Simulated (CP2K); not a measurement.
# BH3O2 (SMILES OBO): AM1

What is the energy change on altering one bond length of BH3O2 at AM1? 

The calculation is run with CP2K 2026.2.

3 further runs of the same task are left out: 3 set aside as unsound or not needed.

### 1 The system as given

BH3O2 has 6 atoms, charge 0, and is taken as a singlet. SMILES: `OBO`. Geometry: relaxed at PBE0-D4/def2-TZVP. This is one conformer, not always the lowest.

Bond lengths: O1–B2 1.356 Å, B2–O3 1.356 Å, O1–H4 0.958 Å, B2–H5 1.204 Å, O3–H6 0.958 Å. Angles: O1–B2–O3 116.8°, O1–B2–H5 121.6°, O3–B2–H5 121.6°, B2–O1–H4 112.7°, B2–O3–H6 112.7°.

### 2 Energy and forces at AM1

Input file molecule.xyz:

```xyz
6

O     -1.176200    -0.524500    -0.251800
B      0.049500     0.028100    -0.072900
O      0.580600    -0.053800     1.172500
H     -1.494700    -0.433500    -1.150600
H      0.637800     0.565600    -0.976100
H      1.445200     0.354100     1.232800
```

Input file gas.inp:

```
&FORCE_EVAL
   METHOD QUICKSTEP
   &DFT
      CHARGE 0
      MULTIPLICITY 1
      # Quickstep
      &QS
         METHOD AM1
         EPS_DEFAULT 1.0E-10
         &SE
            &COULOMB
               CUTOFF [angstrom] 50
               RC_RANGE [angstrom] 0
            &END COULOMB
            &EXCHANGE
               CUTOFF [angstrom] 50
               RC_RANGE [angstrom] 0
            &END EXCHANGE
         &END SE
      &END QS
      # isolated system
      &POISSON
         PERIODIC NONE
         POISSON_SOLVER ANALYTIC
      &END POISSON
      # SCF settings
      &SCF
         SCF_GUESS ATOMIC
         EPS_SCF 1.0E-07
         MAX_SCF 100
         ADDED_MOS 2
         &DIAGONALIZATION
            ALGORITHM STANDARD
         &END DIAGONALIZATION
         &MIXING
            METHOD DIRECT_P_MIXING
            ALPHA 0.4
         &END MIXING
      &END SCF
      # extra output
      &PRINT
         &MOMENTS
            PERIODIC F
            REFERENCE COM
            MAX_MOMENT 1
         &END MOMENTS
         &MO ON
            ENERGIES T
            OCCUPATION_NUMBERS T
            NDIGITS 6
            &EACH
               QS_SCF 0
            &END EACH
            ADD_LAST NUMERIC
         &END MO
         &HIRSHFELD OFF
         &END HIRSHFELD
      &END PRINT
   &END DFT
   # atoms, cell and kinds
   &SUBSYS
      &CELL
         ABC [angstrom] 18.9 17.1 18.4
         PERIODIC NONE
      &END CELL
      &TOPOLOGY
         COORD_FILE_NAME molecule.xyz
         COORD_FILE_FORMAT XYZ
         &CENTER_COORDINATES
         &END CENTER_COORDINATES
      &END TOPOLOGY
   &END SUBSYS
   # extra output
   &PRINT
      &FORCES ON
      &END FORCES
   &END PRINT
&END FORCE_EVAL

&GLOBAL
   PROJECT_NAME gas
   RUN_TYPE ENERGY_FORCE
   PRINT_LEVEL MEDIUM
&END GLOBAL
```

On the command line:

```sh
$ OMP_NUM_THREADS=1 cp2k.psmp -i gas.inp -o gas.out
```

Standard output:

```text
CP2K| version string:                                       CP2K version 2026.2
[...]
 GLOBAL| Method name                                                        CP2K
[...]
 GLOBAL| Run type                                                   ENERGY_FORCE
[...]
                             - Atoms:                                          6
[...]
                             - Spherical basis functions:                     15
[...]
 Number of electrons:                                                         18
[...]
     1 P_Mix/Diag. 0.40E+00    0.0     0.77846420       -23.0879612260 -2.31E+01
[...]
    17 DIIS/Diag.  0.71E-07    0.0     0.00000007       -27.7372063201 -3.62E-13
  *** SCF run converged in    17 steps ***
  Core-core repulsion energy [eV]:                            856.59871251270260
  Core Hamiltonian energy [eV]:                             -1241.59031592237056
  Two-electron integral energy [eV]:                         -739.55232975038439
  Electronic energy [eV]:                                   -1611.36648079756264
  Total energy [eV]:                                         -754.76776828486027
  Atomic reference energy [eV]:                               747.93360857880555
  Heat of formation [kcal/mol]:                              -157.59947927888911
[...]
 SE_DIPOLE| Moment [Debye]         -1.23113374      -1.12472021       1.89062680
 SE_DIPOLE| Derivative [a.u.]       0.00000000       0.00000000       0.00000000
 ENERGY| Total FORCE_EVAL ( QS ) energy [hartree]            -27.737206320104409
 FORCES| Atomic forces [hartree/bohr]
 FORCES|   Atom     x               y               z               |f|
 FORCES|      1  3.57241950E-03 -6.12447966E-03  2.86203481E-02   2.94855177E-02
 FORCES|      2  1.39055451E-02  1.27048816E-02 -2.13150123E-02   2.84448229E-02
 FORCES|      3 -2.55143683E-02 -1.39159880E-02  5.03107286E-03   2.94949048E-02
 FORCES|      4  1.32667286E-02  7.01523546E-03 -1.82312566E-03   1.51176520E-02
 FORCES|      5 -2.69068986E-03 -2.46128169E-03  4.12676204E-03   5.50707584E-03
 FORCES|      6 -2.53963501E-03  2.78163228E-03 -1.46400450E-02   1.51168165E-02
 FORCES| Sum    -1.11022302E-16  1.56125113E-17 -6.93889390E-16
 FORCES| Total atomic force                                       7.02888461E-16
[...]
```

Wall time 0.28 s (1 thread of Arm Neoverse V1, shared host).

### 3 The distorted shape at the same level

Input file molecule.xyz:

```xyz
6

O     -1.123109    -0.532687    -0.127304
B      0.102591     0.019913     0.051596
O      0.580600    -0.053800     1.172500
H     -1.441609    -0.441687    -1.026104
H      0.690891     0.557413    -0.851604
H      1.445200     0.354100     1.232800
```

Input file gas.inp:

```
&GLOBAL
    PROJECT_NAME gas
    RUN_TYPE ENERGY_FORCE
    PRINT_LEVEL MEDIUM
&END GLOBAL

&FORCE_EVAL
    METHOD Quickstep
    &DFT
        &QS
            METHOD AM1
            EPS_DEFAULT 1.0E-10
            &SE
                &COULOMB
                    CUTOFF [angstrom] 50
                    RC_RANGE [angstrom] 0
                &END COULOMB
                &EXCHANGE
                    CUTOFF [angstrom] 50
                    RC_RANGE [angstrom] 0
                &END EXCHANGE
            &END SE
        &END QS
        &POISSON
            PERIODIC NONE
            POISSON_SOLVER ANALYTIC
        &END POISSON
        &SCF
            SCF_GUESS ATOMIC
            EPS_SCF 1.0E-07
            MAX_SCF 100
            ADDED_MOS 2
            &DIAGONALIZATION
                ALGORITHM STANDARD
            &END DIAGONALIZATION
            &MIXING
                METHOD DIRECT_P_MIXING
                ALPHA 0.4
            &END MIXING
        &END SCF
        &PRINT
            &MOMENTS
                PERIODIC F
                REFERENCE COM
                MAX_MOMENT 1
            &END MOMENTS
            &MO ON
                ENERGIES T
                OCCUPATION_NUMBERS T
                NDIGITS 6
                &EACH
                    QS_SCF 0
                &END EACH
                ADD_LAST NUMERIC
            &END MO
            &HIRSHFELD OFF
            &END HIRSHFELD
        &END PRINT
    &END DFT
    &SUBSYS
        &CELL
            ABC 18.9 17.1 18.3
            PERIODIC NONE
        &END CELL
        &TOPOLOGY
            COORD_FILE_NAME molecule.xyz
            COORD_FILE_FORMAT XYZ
            &CENTER_COORDINATES
            &END CENTER_COORDINATES
        &END TOPOLOGY
    &END SUBSYS
    &PRINT
        &FORCES ON
        &END FORCES
    &END PRINT
&END FORCE_EVAL
```

On the command line:

```sh
$ OMP_NUM_THREADS=1 cp2k.psmp -i gas.inp > gas.out 2>&1
```

Standard output:

```text
CP2K| version string:                                       CP2K version 2026.2
[...]
 GLOBAL| Method name                                                        CP2K
[...]
 GLOBAL| Run type                                                   ENERGY_FORCE
[...]
                             - Atoms:                                          6
[...]
                             - Spherical basis functions:                     15
[...]
 Number of electrons:                                                         18
[...]
     1 P_Mix/Diag. 0.40E+00    0.0     0.76932405       -22.9380611626 -2.29E+01
[...]
    17 DIIS/Diag.  0.10E-06    0.0     0.00000010       -27.7196548977 -5.08E-13
  *** SCF run converged in    17 steps ***
  Core-core repulsion energy [eV]:                            883.46299403366254
  Core Hamiltonian energy [eV]:                             -1241.58817883232950
  Two-electron integral energy [eV]:                         -792.32996998639283
  Electronic energy [eV]:                                   -1637.75316382552592
  Total energy [eV]:                                         -754.29016979186326
  Atomic reference energy [eV]:                               747.93360857880555
  Heat of formation [kcal/mol]:                              -146.58579551407669
[...]
 SE_DIPOLE| Moment [Debye]         -1.57923082      -1.11331415       1.22803126
 SE_DIPOLE| Derivative [a.u.]       0.00000000       0.00000000       0.00000000
 ENERGY| Total FORCE_EVAL ( QS ) energy [hartree]            -27.719654897673511
 FORCES| Atomic forces [hartree/bohr]
 FORCES|   Atom     x               y               z               |f|
 FORCES|      1 -1.35622568E-02 -1.17464138E-02  1.84766395E-02   2.57545967E-02
 FORCES|      2 -5.19332930E-02  2.56629374E-02 -1.85896168E-01   1.94712707E-01
 FORCES|      3  5.23852473E-02 -2.35373197E-02  1.79004156E-01   1.87991243E-01
 FORCES|      4  1.34263608E-02  6.85802273E-03 -9.66645654E-04   1.51074169E-02
 FORCES|      5 -3.69807626E-03 -4.13941092E-04 -5.11037596E-03   6.32163410E-03
 FORCES|      6  3.38201793E-03  3.17671449E-03 -5.50760632E-03   7.20161701E-03
 FORCES| Sum     0.00000000E+00 -1.42247325E-16  2.77555756E-16
 FORCES| Total atomic force                                       3.11883791E-16
[...]
```

Wall time 0.28 s (1 thread of Arm Neoverse V1, shared host).

### 4 Outcome

At AM1:

| quantity | value |
| --- | --- |
| first shape: total energy | -27.73721 Eh |
| first shape: dipole moment | 2.52 D |
| first shape: HOMO energy | -11.53 eV |
| first shape: LUMO energy | 2.17 eV |
| first shape: HOMO–LUMO gap | 13.70 eV |
| first shape: heat of formation at this unrelaxed shape | -157.6 kcal/mol |
| first shape: largest force on an atom | 1.517 eV/Å |
| distorted shape: total energy | -27.71965 Eh |
| distorted shape: dipole moment | 2.29 D |
| distorted shape: HOMO energy | -11.25 eV |
| distorted shape: LUMO energy | 2.41 eV |
| distorted shape: HOMO–LUMO gap | 13.66 eV |
| distorted shape: heat of formation at this unrelaxed shape | -146.6 kcal/mol |
| distorted shape: largest force on an atom | 10.013 eV/Å |
| energy change with the B2–O3 bond shortened from 1.356 to 1.221 Å | 0.478 eV |

In words: With the B2–O3 bond shortened from 1.356 to 1.221 Å the energy rises by 0.48 eV (46.1 kJ/mol). The first shape isn't relaxed at this level, so the change isn't measured from a minimum. The largest force (first shape) is 1.52 eV/Å: the shape isn't a stationary point for this species at this level.
